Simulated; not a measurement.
A run for the program: R-CCSD(T)/aug-cc-pVQZ on hydrogen isocyanide (SMILES [C-]#[NH+]).

Input:
```yaml
crystal:
  periodic: [false, false, false]
  atoms:
    - {symbol: C, position_ang: [-0.21658715, 0.39363787, -1.13054421]}
    - {symbol: N, position_ang: [-0.11584127, 0.33019047, 0.02627859]}
    - {symbol: H, position_ang: [-0.02787827, 0.27470161, 1.03611601]}
basis:
  gaussian:
    orbitals: aug-cc-pVQZ
magnetization: {spin_polarized: false}
correlation: {method: ccsd_t, electrons: outside_noble_gas}
scf: {lower_state_search: off}
```

Program output:

```
Functional definition: HF
[...]
these checks for a lower state are left out or cut short: stability, starts, cluster_reference, orbital_swaps, neighbouring_geometries, increment
integrals: 0.91 GiB planned
1248 factors; integrals over basis functions are off by at most 9.2e-4 eV
mean field: 0.49 GiB planned
mean field evaluation 1: about -2526.6687 eV, gradient 2.5e1 eV
mean field evaluation 2: about -2526.6692 eV, gradient 2.5e1 eV
mean field evaluation 4: about -2527.8766 eV, gradient 3.4e0 eV
mean field evaluation 8: about -2527.9051 eV, gradient 1.0e-4 eV
mean field -2527.90506925 eV, -92.8987978193 hartree, gradient 2.7e-6 eV, S^2 0.000000; 0 other end points of the search recorded, 0 dependent functions left out
2 core orbitals not correlated
reference -2527.90506925 eV, -92.8987978193 hartree; 5, 5 occupied and 199, 199 virtual orbitals, 1248 factors
second order -9.71781702 eV of doubles, -0.00000000 eV of singles
coupled cluster: 1.83 GiB planned
cycle   1  -9.48470801 eV  change    2.3e-1 eV  update   8.0e-2
cycle   2  -9.77565661 eV  change   -2.9e-1 eV  update   2.6e-2
cycle   3  -9.84946368 eV  change   -7.4e-2 eV  update   1.3e-2
cycle   4  -9.84125281 eV  change    8.2e-3 eV  update   3.0e-3
cycle   5  -9.84226018 eV  change   -1.0e-3 eV  update   1.2e-3
cycle   6  -9.84254007 eV  change   -2.8e-4 eV  update   3.4e-4
cycle   7  -9.84232060 eV  change    2.2e-4 eV  update   1.0e-4
cycle   8  -9.84232271 eV  change   -2.1e-6 eV  update   3.9e-5
cycle   9  -9.84231541 eV  change    7.3e-6 eV  update   1.1e-5
cycle  10  -9.84230618 eV  change    9.2e-6 eV  update   3.9e-6
perturbative correction -0.51458672 eV, -0.0189107132 hartree
Total energy: -2538.26196215 eV, -93.2794066131 hartree
Checks for a lower state left out: stability, starts, cluster_reference, orbital_swaps, neighbouring_geometries, increment
```

Self-consistency was reached.

Cost: around 22 core-seconds (rough).
